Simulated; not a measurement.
Born–Oppenheimer molecular dynamics of C$_{3}$H$_{7}$FS (12 atoms, charge 0, multiplicity 1). It starts from a relaxed structure.

All numbers below come from RKS PBE0-D4/STO-3G.

```json
{"ensemble": "NVE (velocity Verlet)", "time step": "1 fs", "steps asked": "600", "starting velocities drawn for": "50 K", "seed": "732598"}
```

First frame:

```xyz
12
Properties=species:S:1:pos:R:3
C -1.282 1.270 -0.199
S -0.720 0.524 1.352
C 0.852 -0.198 0.728
C 0.644 -1.321 -0.337
F 1.703 0.787 0.212
H -0.472 1.829 -0.688
H -1.673 0.532 -0.913
H -2.090 1.975 0.034
H 1.323 -0.662 1.628
H 0.167 -0.922 -1.241
H 0.011 -2.116 0.076
H 1.614 -1.752 -0.619
```

Q: What does the run give?

A: The run went to its last step.

| Property | Result |
| --- | --- |
| steps done | 600 |
| time covered | 600 fs |
| mean temperature over the second half | 25 K |
| spread of the potential energy over the second half | 0.6 meV per atom |
| mean potential energy of the second half above the start | 2.8 meV per atom |

The conserved energy stayed within 0.14 meV per atom of its start (net change 0.075 meV per atom), so the integration is sound. The temperature averaged 0.50 of the 50 K drawn at the start: a run that starts near a minimum puts about half its kinetic energy into the potential. A run of 0.6 ps of so small a system gives no equilibrium averages. Limits of this set-up: minimal basis.

Q: What happens to the structure?

A: The same pairs are bonded in the first frame and the last. Pairs count as bonded within 1.25 times the sum of covalent radii (0.12 Å more for H–H). The details hang on the random start.

Q: How do temperature and energy run in time?

A: 
| time (fs) | T (K) | potential energy less start (eV) | conserved less start (meV/atom) |
| --- | --- | --- | --- |
| 0.0 | 50 | 0.000 | 0.00 |
| 50.0 | 18 | 0.042 | 0.06 |
| 100.0 | 21 | 0.039 | 0.11 |
| 150.0 | 31 | 0.025 | 0.09 |
| 200.0 | 15 | 0.046 | 0.09 |
| 250.0 | 31 | 0.025 | 0.06 |
| 300.0 | 26 | 0.031 | 0.06 |
| 350.0 | 25 | 0.034 | 0.10 |
| 400.0 | 24 | 0.035 | 0.09 |
| 450.0 | 26 | 0.033 | 0.08 |
| 500.0 | 24 | 0.035 | 0.09 |
| 550.0 | 22 | 0.037 | 0.09 |
| 600.0 | 27 | 0.031 | 0.08 |

Run time: 17 min on 1 thread of Arm Neoverse V1, on a shared host, peak memory 0.089 GiB.
